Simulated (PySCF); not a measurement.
Calculation: ωB97X-D3(BJ)/def2-TZVP // PBE0-D3(BJ)/def2-SVP in PySCF 2.14.0. Isolated molecules, 0 K electronic values unless said otherwise. Delta-SCF ions had no search for a lower state. 

Reference species (SMILES): `N` (neutral, multiplicity 1).

| Property | Value |
|---|---|
| dipole moment | 1.80 D |
| vertical ionisation energy (Delta-SCF) | 11.07 eV |

Changed species: `c1ccncc1` (free base pyridine; the reference has free base NH3).

**Question.** Predict the effect on the dipole moment and vertical ionisation energy (Delta-SCF).

**Answer.** the dipole moment goes up by 0.43 D, to 2.23 D; the vertical ionisation energy (Delta-SCF) drops by 1.36 eV, to 9.71 eV.
